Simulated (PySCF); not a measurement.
CHO, SMILES [CH]=O (connectivity only; charge and spin as stated), charge +1, multiplicity 1. Heavy atoms are numbered as in [CH:1]=[O:2]. Hydrogens are named by the atom that carries them.

Geometry optimised at r2SCAN-D4/def2-TZVPD. The isomer is the one that the SMILES or the coordinates give; other isomers of the formula were not compared.

Calculation: PBE/def2-TZVPD (PySCF).

Mulliken values depend strongly on the basis, most of all with diffuse functions as here. Atomic charges (e), one atom of each kind:

```
atom     Mulliken  meta-Löwdin   IAO
-------  --------  -----------  ----
C1 (CH)      0.37         0.56  0.56
O2           0.22         0.13  0.10
H on C1      0.41         0.31  0.34
```
